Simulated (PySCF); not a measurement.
C3H3F3.
Geometry (PBE0-D3(BJ)/def2-SVP, Å), atoms numbered from 1 in this order:
```xyz
9
C3H3F3 angstrom
F      1.2074    1.5464   -0.6544
C      1.3483    0.3856   -0.0262
C      0.3201   -0.4093    0.2508
C     -1.0900   -0.0906   -0.1026
F     -1.8523   -0.0662    1.0169
F     -1.5959   -1.0558   -0.9068
H      2.3891    0.1676    0.2300
H      0.5045   -1.3529    0.7690
H     -1.1901    0.8794   -0.6161
```

The closed-shell ground state was solved at several levels (PySCF, density fitting, gas phase, non-relativistic).

```csv
level,basis functions,HOMO (eV),LUMO (eV),gap (eV),dipole (D)
PBE0/pcSseg-1,117,-8.31,-0.46,7.85,2.26
CAM-B3LYP/def2-SVPD,153,-9.82,0.49,10.31,2.34
PBE/pcSseg-2,258,-7.04,-1.60,5.44,2.14
```

Task: What might B3LYP/pcJ-1 (192 basis functions) give for the same quantities?

Result: HOMO -8.05 eV, LUMO -0.70 eV, gap 7.35 eV, dipole 2.26 D.

Task: Over all these levels, which gives the widest orbital gap and which the narrowest?

Result: CAM-B3LYP/def2-SVPD (range-separated hybrid) has the widest, 10.31 eV, and PBE/pcSseg-2 (GGA) the narrowest, 5.44 eV. Functional and basis both differ between the two, so the spread mixes both effects.

Task: How far do the dipole and the HOMO energy spread over the levels?

Result: The dipole runs from 2.14 to 2.34 D (mean 2.25 D) and the HOMO from -9.82 to -7.04 eV.

One conformer stands for the species.

Wall time of the runs with 9 atoms in the input: PBE0/pcSseg-1 NMR shielding, 18 s; B3LYP/pcJ-1 indirect spin-spin coupling, 53 s; PBE/pcSseg-2 NMR shielding, 55 s; TDDFT CAM-B3LYP/def2-SVPD, 63 s. They ran on one thread of Arm Neoverse N1. This isn't a like-for-like benchmark. The hosts were shared with other jobs.
